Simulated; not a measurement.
Input file:

```yaml
crystal:
  periodic: [false, false, false]
  atoms:
    - {symbol: Ge, position_ang: [0.100566, -0.002184, 1.222783]}
    - {symbol: Ge, position_ang: [-0.064308, 0.006190, -1.220870]}
    - {symbol: H, position_ang: [-0.697446, 1.226048, 1.799003]}
    - {symbol: H, position_ang: [-0.614337, -1.333785, 1.817217]}
    - {symbol: H, position_ang: [-0.717396, 1.151646, -1.886526]}
    - {symbol: H, position_ang: [-0.583866, -1.332655, -1.867560]}
basis:
  gaussian: {orbitals: STO-3G}
magnetization: {spin_polarized: false, initial_magnetization: 2}
correlation: {active_space: {window: {electrons: 2, orbitals: 4}, states: [{multiplicity: 3, weights: [0.5, 0.5, 0.5]}]}}
output: {forces: true}
```

```sh
$ dft run in.yaml --threads 1 --pin off --events-out ev --progress --plain --max-ram 2393MiB
```

Log:

```
528 factors; integrals over basis functions are off by at most 3.3e-8 eV
mean field evaluation 1: about -111722.6661 eV, gradient 7.6e0 eV
mean field evaluation 2: about -111722.6712 eV, gradient 7.5e0 eV
mean field evaluation 4: about -111723.3603 eV, gradient 3.6e-1 eV
mean field evaluation 8: about -111723.3615 eV, gradient 1.7e-6 eV
mean field -111723.36146103 eV, -4105.7578048786 hartree, gradient 3.3e-6 eV, S^2 2.000000; 0 other end points of the search recorded, 0 dependent functions left out
reference -111723.36146103 eV, -4105.7578048786 hartree; 35, 33 occupied and 5, 7 virtual orbitals, 528 factors
state -111723.21157367 eV, -4105.7522966198 hartree
state -111715.22302193 eV, -4105.4587227581 hartree
state -111713.90295123 eV, -4105.4102110545 hartree
the calculation of the forces begins
Total energy: -111717.44584894 eV, -4105.5404101441 hartree
Atom 0 at     0.100566    -0.002184     1.222783 Å, force    -2.938242    -0.731346     5.516783 eV/Å
Atom 1 at    -0.064308     0.006190    -1.220870 Å, force    -2.616716    -1.270747    -3.825038 eV/Å
Atom 2 at    -0.697446     1.226048     1.799003 Å, force     1.671916    -1.938887    -0.613893 eV/Å
Atom 3 at    -0.614337    -1.333785     1.817217 Å, force     1.793915     2.586381    -0.760331 eV/Å
Atom 4 at    -0.717396     1.151646    -1.886526 Å, force     0.891248    -0.724843    -0.521610 eV/Å
Atom 5 at    -0.583866    -1.332655    -1.867560 Å, force     1.197879     2.079442     0.204088 eV/Å
Dipole moment:     0.323045     0.036124     0.025511 e Å
```

Natural occupations, averaged over the states: 0.6672 0.6661 0.6634 0.0033.

The total printed last is the weighted mean of the 3 states, 5.766 eV above the lowest of them, and is no single state's energy. Before any correction even the lowest state lies above the reference determinant, by 0.15 eV, so the averaged orbitals or the space serve it badly.

Forces (eV/Å):
```
Ge  -2.938 -0.731  5.517
Ge  -2.617 -1.271 -3.825
H    1.672 -1.939 -0.614
H    1.794  2.586 -0.760
H    0.891 -0.725 -0.522
H    1.198  2.079  0.204
```

Ran on 1 thread of Arm Neoverse V2, shared host: 2.1 s wall, 0.13 GiB peak host memory.
